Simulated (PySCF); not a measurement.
Several species in one continuum solvent.

All values: CAM-B3LYP/def2-SVPD (PySCF, non-relativistic), each on one gas-phase PBE0-D3(BJ)/def2-SVP geometry that isn't relaxed in the solvent. The solvent is an IEF-PCM continuum (Bondi radii, 1.10 Å for H, scaled by 1.2). Only the electrostatic response of the medium enters.

Question: Order them by E(solvent) − E(gas) in chloroform (ε = 4.711), most negative first (kcal/mol).
A. norbornadiene, `C1=C[C@H]2C=C[C@@H]1C2`
B. `[CH3:1][N:2]([SiH2:3][Cl:4])[CH:5]1[CH2:6][CH2:7][CH2:8]1` with C1–N2–Si3–Cl4 92°, C1–N2–C5–C6 -66°, N2–C5–C6–C7 -146°, C5–C6–C7–C8 21°, C6–C7–C8–C5 -22°, N2–C5–C8–C7 146°
C. `C#C[C@@H]1C[C@@H]2C[C@@H]21`
D. `[CH3:1][CH2:2][S:3][C:4]([F:5])([F:6])[F:7]` with C1–C2–S3–C4 179°
E. `[CH3:1][C:2](=[O:3])[O:4][C@H:5]([CH3:6])[CH2:7][Cl:8]` with C1–C2–O4–C5 -178°, C2–O4–C5–C6 -162°, O4–C5–C7–Cl8 58° (1-chloropropan-2-yl acetate)
F. `[Cl:1][CH2:2][C@@H:3]1[CH2:4][CH2:5][O:6][CH2:7][O:8]1` with Cl1–C2–C3–C4 -65°, C2–C3–C4–C5 -171°, C3–C4–C5–O6 53°, C4–C5–O6–C7 -57°, C5–O6–C7–O8 61°

Answer: E (-4.8), F (-4.3), C (-2.5), D (-2.0), B (-1.7), A (-1.4).

```json
{"SMILES": "CC(=O)O[C@H](C)CCl", "charge": "0", "ΔE (kcal/mol)": "-4.8", "polarisation term (kcal/mol)": "-5.4", "HOMO shift (eV)": "-0.05", "dipole gas (D)": "1.74", "dipole solvent (D)": "2.11", "atoms": "17", "lowest singlet, gas (eV)": "5.94", "lowest singlet, solvent (eV)": "6.03"}
{"SMILES": "ClC[C@@H]1CCOCO1", "charge": "0", "ΔE (kcal/mol)": "-4.3", "polarisation term (kcal/mol)": "-4.7", "HOMO shift (eV)": "+0.08", "dipole gas (D)": "0.98", "dipole solvent (D)": "1.23", "atoms": "17", "lowest singlet, gas (eV)": "7.49", "lowest singlet, solvent (eV)": "7.51"}
{"SMILES": "C#C[C@@H]1C[C@@H]2C[C@@H]21", "charge": "0", "ΔE (kcal/mol)": "-2.5", "polarisation term (kcal/mol)": "-2.7", "HOMO shift (eV)": "-0.02", "dipole gas (D)": "0.96", "dipole solvent (D)": "1.23", "atoms": "15", "lowest singlet, gas (eV)": "6.39", "lowest singlet, solvent (eV)": "6.44"}
{"SMILES": "CCSC(F)(F)F", "charge": "0", "ΔE (kcal/mol)": "-2.0", "polarisation term (kcal/mol)": "-2.2", "HOMO shift (eV)": "+0.05", "dipole gas (D)": "2.68", "dipole solvent (D)": "3.16", "atoms": "12", "lowest singlet, gas (eV)": "5.60", "lowest singlet, solvent (eV)": "5.64"}
{"SMILES": "CN([SiH2]Cl)C1CCC1", "charge": "0", "ΔE (kcal/mol)": "-1.7", "polarisation term (kcal/mol)": "-1.9", "HOMO shift (eV)": "+0.13", "dipole gas (D)": "2.32", "dipole solvent (D)": "2.84", "atoms": "20", "lowest singlet, gas (eV)": "6.31", "lowest singlet, solvent (eV)": "6.29"}
{"SMILES": "C1=C[C@H]2C=C[C@@H]1C2", "charge": "0", "ΔE (kcal/mol)": "-1.4", "polarisation term (kcal/mol)": "-1.5", "HOMO shift (eV)": "0.00", "dipole gas (D)": "0.04", "dipole solvent (D)": "0.09", "atoms": "15", "lowest singlet, gas (eV)": "5.21", "lowest singlet, solvent (eV)": "5.19"}
```

Over the 6 neutral species the correlation coefficient of ΔE with the squared gas-phase dipole is 0.20. The polarisation term is half the interaction of the solute with the induced surface charges. Singlets are vertical TDDFT energies (frozen core, non-equilibrium response), the lowest in each medium.

Timing: 12 timed runs behind this (TDDFT CAM-B3LYP/def2-SVPD; inputs of 12 to 20 atoms) took 60 s to 1.8 min of wall time each (median 82 s), on one thread (processor not recorded).
